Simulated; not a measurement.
Input file:

```yaml
crystal:
  periodic: [false, false, false]
  atoms:
    - {symbol: Nb, position_ang: [0.000000, 0.000000, 0.000000]}
    - {symbol: H, position_ang: [0.000000, 0.000000, 2.417000]}
basis:
  gaussian: {orbitals: def2-TZVP}
magnetization: {spin_polarized: false, initial_magnetization: 4}
correlation: {method: sc_nevpt2, electrons: outside_noble_gas, active_space: {window: {electrons: 6, orbitals: 6}}}
```

```sh
$ dft run in.yaml --threads 1 --pin off --events-out ev --progress --plain --max-ram 2393MiB
```

Output:

```
405 factors; integrals over basis functions are off by at most 6.5e-4 eV
mean field evaluation 1: about -1545.5932 eV, gradient 9.8e0 eV
mean field evaluation 2: about -1545.5962 eV, gradient 9.8e0 eV
mean field evaluation 4: about -1546.9562 eV, gradient 2.0e0 eV
mean field evaluation 8: about -1547.0361 eV, gradient 1.4e-1 eV
mean field evaluation 16: about -1547.0369 eV, gradient 1.9e-6 eV
mean field evaluation 32: about -1546.9471 eV, gradient 8.6e-2 eV
mean field evaluation 64: about -1546.9833 eV, gradient 1.5e0 eV
mean field evaluation 96: about -1547.0306 eV, gradient 1.0e-1 eV
mean field evaluation 128: about -1546.9759 eV, gradient 3.5e-1 eV
mean field evaluation 160: about -1546.9392 eV, gradient 2.0e0 eV
mean field evaluation 192: about -1546.6090 eV, gradient 7.1e-7 eV
mean field evaluation 224: about -1546.9322 eV, gradient 1.2e0 eV
mean field evaluation 256: about -1546.9473 eV, gradient 1.1e-2 eV
mean field evaluation 288: about -1547.0369 eV, gradient 6.8e-5 eV
mean field -1547.03687335 eV, -56.8525564762 hartree, gradient 1.9e-6 eV, S^2 6.000000; 22 other end points of the search recorded, 0 dependent functions left out
reference -1547.03687335 eV, -56.8525564762 hartree; 9, 5 occupied and 37, 41 virtual orbitals, 405 factors
state -1547.64775363 eV, -56.8750059126 hartree
state -1547.64775363 eV, -56.8750059126 hartree; corrected -1548.66141642 eV, -56.9122573332 hartree
Total energy: -1548.66141642 eV, -56.9122573332 hartree
```

Natural occupations: 1.9277 1.0006 1.0000 1.0000 1.0000 0.0717.

For the same geometry and basis full CI lies 537.8 meV lower.

Ran on 1 thread of Intel Xeon, shared host: 3.5 s wall, 0.09 GiB peak host memory.
